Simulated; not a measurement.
# AlFH2: molecular dynamics

Aim: follow the molecule's vibrations and see whether its bonds hold. The start is relaxed first. Runs: 250 steps of 0.5 fs at constant energy, with velocities drawn for 400 K; 250 steps of 0.5 fs at constant energy, with velocities drawn for 300 K.

All numbers below are computed with an electronic-structure code (RKS PBE0/6-31G*).

### Step 1. The starting structure

Bond lengths: Al1–F2 1.690 Å, Al1–H3 1.560 Å, Al1–H4 1.560 Å. Angles: F2–Al1–H3 120.0°, F2–Al1–H4 120.0°, H3–Al1–H4 120.0°.

Structure file:

```xyz
4

Al    0.0000    0.0000    0.0000
F     0.0000    0.0000    1.6900
H     1.3510    0.0000   -0.7800
H    -1.3510    0.0000   -0.7800
```

### Step 2. Preparing the start

Contents of input.yaml:

```yaml
crystal:
  periodic: [false, false, false]
  atoms:
    - { symbol: Al, position_ang: [0.0, 0.0, 0.0] }
    - { symbol: F, position_ang: [0.0, 0.0, 1.69] }
    - { symbol: H, position_ang: [1.351, 0.0, -0.78] }
    - { symbol: H, position_ang: [-1.351, 0.0, -0.78] }
basis:
  gaussian: { orbitals: "6-31G*" }
hamiltonian:
  xc: pbe0
relax:
  f_tol: 0.02
  max_steps: 40
```

The run is started by

```console
> dft run input.yaml --threads 1 --pin off --max-ram 2048MiB --backend cpu --events-out ev --progress --plain --runs-dir out
```

Standard output (excerpt; [...] marks lines left out):

```text
Warning: RAYON_NUM_THREADS=1 ignored (pool sized by the plan → 1); use --threads N
[...]
Functional definition: PBE0
[...]
374 factors; integrals over basis functions are off by at most 5.4e-4 eV
[...]
mean field -9341.34596685 eV, -343.2881324901 hartree, gradient 2.1e-5 eV, S^2 0.000000; 0 other end points of the search recorded, 0 dependent functions left out
[...]
reference -9341.34599919 eV, -343.2881336787 hartree; 12, 12 occupied and 26, 26 virtual orbitals, 374 factors
relax step   1: F+E_penalty+E_count = -9341.34596685 eV  Δ(F+E_penalty+E_count) = +0.000e0 eV  max|allowed force component| = 1.086e0 eV/Å  Δτ_max = 0.0000 Å  (21 SCF iters, accepted)
[...]
relax step   3: F+E_penalty+E_count = -9341.38879327 eV  Δ(F+E_penalty+E_count) = -5.580e-3 eV  max|allowed force component| = 7.058e-2 eV/Å  Δτ_max = 0.0155 Å  (21 SCF iters, accepted)
[...]
relax step   4: F+E_penalty+E_count = -9341.38888679 eV  Δ(F+E_penalty+E_count) = -9.352e-5 eV  max|allowed force component| = 1.059e-3 eV/Å  Δτ_max = 0.0025 Å  (16 SCF iters, accepted)
374 factors; integrals over basis functions are off by at most 5.7e-4 eV
[...]
mean field -9341.38888679 eV, -343.2897097689 hartree, gradient 5.6e-5 eV, S^2 0.000000; 1 other end points of the search recorded, 0 dependent functions left out
[...]
reference -9341.38891892 eV, -343.2897109494 hartree; 12, 12 occupied and 26, 26 virtual orbitals, 374 factors
Total energy: -9341.38891892 eV, -343.2897109494 hartree
Atom 0 at    -0.000000     0.000000    -0.017623 Å, force     0.000000    -0.000000    -0.000393 eV/Å
Atom 1 at     0.000000    -0.000000     1.636892 Å, force    -0.000000     0.000000     0.001059 eV/Å
Atom 2 at     1.409331    -0.000000    -0.744634 Å, force     0.000110     0.000000    -0.000333 eV/Å
Atom 3 at    -1.409331    -0.000000    -0.744634 Å, force    -0.000110     0.000000    -0.000333 eV/Å
Dipole moment:     0.000000     0.000000    -0.260799 e Å
```

Run time: 3.5 s. Hardware: 1 thread of Arm Neoverse V1, shared host; peak memory 0.094 GiB.

Relaxation path:

| step | energy from step 1 (eV) | largest force component (eV/Å) |
| --- | --- | --- |
| 1 | 0.0000 | 1.0857 |
| 2 | -0.0372 | 0.5718 |
| 3 | -0.0428 | 0.0706 |
| 4 | -0.0429 | 0.0011 |

Step 1 is the start.

After: Bond lengths: Al1–F2 1.655 Å, Al1–H3 1.586 Å, Al1–H4 1.586 Å. Angles: F2–Al1–H3 117.3°, F2–Al1–H4 117.3°, H3–Al1–H4 125.4°.

### Step 3. Run 1

250 steps of 0.5 fs at constant energy, with velocities drawn for 400 K, from the relaxed start.

Contents of input.yaml:

```yaml
crystal:
  periodic: [false, false, false]
  atoms:
    - { symbol: Al, position_ang: [0.0, 0.0, -0.017623] }
    - { symbol: F, position_ang: [0.0, 0.0, 1.636892] }
    - { symbol: H, position_ang: [1.409331, 0.0, -0.744634] }
    - { symbol: H, position_ang: [-1.409331, 0.0, -0.744634] }
basis:
  gaussian: { orbitals: "6-31G*" }
hamiltonian:
  xc: pbe0
md:
  timestep: 0.5
  n_steps: 250
  ensemble: nve
  temperature: 400.0
  initial_velocities: maxwell_boltzmann
  seed: 17759
```

The run is started by

```console
> dft run input.yaml --threads 1 --pin off --max-ram 2048MiB --backend cpu --events-out ev --progress --plain --runs-dir out
```

Standard output (excerpt; [...] marks lines left out):

```text
Warning: RAYON_NUM_THREADS=1 ignored (pool sized by the plan → 1); use --threads N
[...]
[... 1 set-up line as earlier in the session ...]
[...]
373 factors; integrals over basis functions are off by at most 5.7e-4 eV
[...]
mean field -9341.38888478 eV, -343.2897096950 hartree, gradient 1.7e-5 eV, S^2 0.000000; 0 other end points of the search recorded, 0 dependent functions left out
[...]
reference -9341.38891691 eV, -343.2897108755 hartree; 12, 12 occupied and 26, 26 virtual orbitals, 373 factors
md step     0: t =     0.00 fs  T =   400.0 K  F+E_penalty+E_count = -9341.38888478 eV  E_kin = 0.103408 eV  conserved = -9341.28547678 eV  (21 SCF iters)
[...]
md step    18: t =     9.00 fs  T =   266.5 K  F+E_penalty+E_count = -9341.35426099 eV  E_kin = 0.068888 eV  conserved = -9341.28537262 eV  (18 SCF iters)
[...]
md step    36: t =    18.00 fs  T =   248.1 K  F+E_penalty+E_count = -9341.34949629 eV  E_kin = 0.064131 eV  conserved = -9341.28536501 eV  (18 SCF iters)
[...]
md step    54: t =    27.00 fs  T =   279.0 K  F+E_penalty+E_count = -9341.35736886 eV  E_kin = 0.072125 eV  conserved = -9341.28524429 eV  (19 SCF iters)
[...]
md step    72: t =    36.00 fs  T =   185.7 K  F+E_penalty+E_count = -9341.33315112 eV  E_kin = 0.048006 eV  conserved = -9341.28514469 eV  (18 SCF iters)
md step    73: t =    36.50 fs  T =   134.1 K  F+E_penalty+E_count = -9341.31970910 eV  E_kin = 0.034679 eV  conserved = -9341.28503033 eV  (18 SCF iters)
md step    74: t =    37.00 fs  T =    91.5 K  F+E_penalty+E_count = -9341.30860147 eV  E_kin = 0.023664 eV  conserved = -9341.28493733 eV  (18 SCF iters)
```

### Step 4. The log goes on: dynamics from the start

Output, continued (excerpt; [...] marks lines left out):

```text
md step    75: t =    37.50 fs  T =    63.5 K  F+E_penalty+E_count = -9341.30129960 eV  E_kin = 0.016418 eV  conserved = -9341.28488177 eV  (19 SCF iters)
[...]
md step    99: t =    49.50 fs  T =   264.8 K  F+E_penalty+E_count = -9341.35380613 eV  E_kin = 0.068464 eV  conserved = -9341.28534176 eV  (18 SCF iters)
[...]
md step   123: t =    61.50 fs  T =   210.6 K  F+E_penalty+E_count = -9341.33955306 eV  E_kin = 0.054436 eV  conserved = -9341.28511672 eV  (18 SCF iters)
[...]
md step   147: t =    73.50 fs  T =   122.2 K  F+E_penalty+E_count = -9341.31672271 eV  E_kin = 0.031594 eV  conserved = -9341.28512882 eV  (18 SCF iters)
[...]
md step   169: t =    84.50 fs  T =   381.8 K  F+E_penalty+E_count = -9341.38416515 eV  E_kin = 0.098691 eV  conserved = -9341.28547376 eV  (20 SCF iters)
md step   170: t =    85.00 fs  T =   371.3 K  F+E_penalty+E_count = -9341.38143537 eV  E_kin = 0.095981 eV  conserved = -9341.28545431 eV  (20 SCF iters)
```

### Step 5. More of the same log: dynamics from the start

The log, continued (excerpt; [...] marks lines left out):

```text
md step   171: t =    85.50 fs  T =   343.7 K  F+E_penalty+E_count = -9341.37426047 eV  E_kin = 0.088864 eV  conserved = -9341.28539633 eV  (20 SCF iters)
[...]
md step   191: t =    95.50 fs  T =   126.9 K  F+E_penalty+E_count = -9341.31786886 eV  E_kin = 0.032804 eV  conserved = -9341.28506497 eV  (18 SCF iters)
[...]
md step   211: t =   105.50 fs  T =    47.4 K  F+E_penalty+E_count = -9341.29713358 eV  E_kin = 0.012264 eV  conserved = -9341.28486935 eV  (15 SCF iters)
[...]
md step   231: t =   115.50 fs  T =   191.3 K  F+E_penalty+E_count = -9341.33450359 eV  E_kin = 0.049455 eV  conserved = -9341.28504896 eV  (18 SCF iters)
[...]
md step   249: t =   124.50 fs  T =   195.0 K  F+E_penalty+E_count = -9341.33561262 eV  E_kin = 0.050409 eV  conserved = -9341.28520362 eV  (20 SCF iters)
[...]
md step   250: t =   125.00 fs  T =   235.3 K  F+E_penalty+E_count = -9341.34612497 eV  E_kin = 0.060825 eV  conserved = -9341.28530046 eV  (20 SCF iters)
Total energy: -9341.34615714 eV, -343.2881394832 hartree
Atom 0 at     0.012849     0.005358    -0.021715 Å, force    -1.245118    -0.201939     0.358356 eV/Å
Atom 1 at    -0.010644    -0.003053     1.640488 Å, force     0.256412     0.060750    -0.211476 eV/Å
Atom 2 at     1.350029    -0.019168    -0.811004 Å, force     0.435150     0.056747    -0.170139 eV/Å
Atom 3 at    -1.493354    -0.066727    -0.636506 Å, force     0.553556     0.084442     0.023259 eV/Å
Dipole moment:     0.084411     0.036363    -0.283471 e Å
```

It took 2.8 min on 1 thread of Arm Neoverse V1, shared host; peak memory 0.077 GiB.

### Step 6. What the atoms did

One step in 13; energies are changes from step 0:

| time (fs) | T (K) | potential energy change (meV/atom) | total energy change (meV/atom) |
| --- | --- | --- | --- |
| 0.0 | 400 | 0.0 | 0.00 |
| 6.5 | 231 | 11.0 | 0.06 |
| 13.0 | 14 | 25.1 | 0.15 |
| 19.5 | 134 | 17.3 | 0.11 |
| 26.0 | 345 | 3.6 | 0.02 |
| 32.5 | 308 | 6.0 | 0.03 |
| 39.0 | 86 | 20.4 | 0.12 |
| 45.5 | 53 | 22.6 | 0.13 |
| 52.0 | 284 | 7.5 | 0.03 |
| 58.5 | 364 | 2.3 | 0.01 |
| 65.0 | 164 | 15.4 | 0.10 |
| 71.5 | 17 | 24.9 | 0.15 |
| 78.0 | 186 | 13.9 | 0.08 |
| 84.5 | 382 | 1.2 | 0.00 |
| 91.0 | 254 | 9.5 | 0.05 |
| 97.5 | 40 | 23.4 | 0.15 |
| 104.0 | 112 | 18.7 | 0.11 |
| 110.5 | 322 | 5.0 | 0.02 |
| 117.0 | 316 | 5.5 | 0.04 |
| 123.5 | 116 | 18.5 | 0.12 |
| 125.0 | 235 | 10.7 | 0.04 |

time (fs), T (K) and a bar:
```
      0.0        400 ##############################
      5.5        161 #########
     11.0         97 ####
     16.5        269 ###################
     21.5         98 ####
     27.0        279 ####################
     32.5        308 ######################
     38.0         53 
     43.5        209 #############
     49.0        219 ##############
     54.5        121 ######
     60.0        337 #########################
     65.0        164 ##########
     70.5         66 #
     76.0        282 ####################
     81.5        163 #########
     87.0        204 #############
     92.5        326 ########################
     98.0         58 
    103.5        156 #########
    108.5        280 ####################
    114.0        123 ######
    119.5        300 #####################
    125.0        235 ################
```

Maxima of the velocity power spectrum (cm⁻¹, relative height; resolution about 530 cm⁻¹): 600 (53), 2000 (100).

### Step 7. Snapshots as a file

Extended XYZ, with forces in eV/Å:

```xyz
4
time_fs=15.5 T=205 dE=0.0506
Al    0.011    0.006   -0.021    0.379   -0.225    0.213
F    -0.013   -0.003    1.645    0.312    0.069   -0.339
H     1.369   -0.056   -0.906   -0.288    0.094    0.428
H    -1.418   -0.050   -0.630   -0.403    0.062   -0.302
4
time_fs=31.0 T=184 dE=0.0562
Al   -0.007   -0.003   -0.012    1.518    0.114   -0.402
F     0.003    0.001    1.627   -0.052   -0.035    0.517
H     1.483    0.028   -0.727   -0.754   -0.053    0.280
H    -1.364    0.027   -0.723   -0.711   -0.025   -0.395
4
time_fs=47.0 T=45 dE=0.0922
Al   -0.017   -0.004   -0.023    2.016    0.158    0.546
F     0.013    0.002    1.646   -0.288   -0.049   -0.443
H     1.516    0.042   -0.668   -0.880   -0.075    0.234
H    -1.307    0.033   -0.839   -0.848   -0.034   -0.336
4
time_fs=62.5 T=132 dE=0.0699
Al    0.001    0.005   -0.014    1.326   -0.203   -0.360
F    -0.005   -0.003    1.634    0.141    0.062    0.179
H     1.437   -0.047   -0.853   -0.744    0.097    0.566
H    -1.376   -0.051   -0.684   -0.723    0.044   -0.385
4
time_fs=78.0 T=186 dE=0.0556
Al    0.007    0.002   -0.017    0.767   -0.044   -0.168
F    -0.011   -0.001    1.634    0.269    0.016    0.138
H     1.431   -0.002   -0.847   -0.649    0.017    0.437
H    -1.433   -0.020   -0.596   -0.386    0.010   -0.407
4
time_fs=94.0 T=267 dE=0.0345
Al   -0.011   -0.005   -0.020    0.969    0.246    0.062
F     0.010    0.002    1.644   -0.204   -0.070   -0.304
H     1.465    0.069   -0.708   -0.509   -0.101    0.196
H    -1.347    0.043   -0.846   -0.255   -0.074    0.046
4
time_fs=109.5 T=332 dE=0.0176
Al   -0.009    0.003   -0.013    0.170   -0.087   -0.462
F     0.010   -0.002    1.631   -0.216    0.023    0.339
H     1.446   -0.004   -0.657   -0.101    0.029   -0.087
H    -1.385   -0.035   -0.834    0.146    0.034    0.211
4
time_fs=125.0 T=235 dE=0.0428
Al    0.013    0.005   -0.022   -1.245   -0.202    0.358
F    -0.011   -0.003    1.641    0.256    0.061   -0.211
H     1.350   -0.019   -0.811    0.435    0.057   -0.170
H    -1.493   -0.067   -0.636    0.554    0.084    0.023
```

On run 1: The temperature starts at 400 K and averages 195 K in the second half, where it ranges from 17 to 382 K; a mean near half the start is what vibrations about a minimum give, since they share energy equally between motion and strain. The total energy strays from its start by at most 0.15 meV/atom, 1.2 % of the mean kinetic energy, which is good for a step of 0.5 fs. The bonding pattern survives the run.

(Part 1 of 2 ends here.)
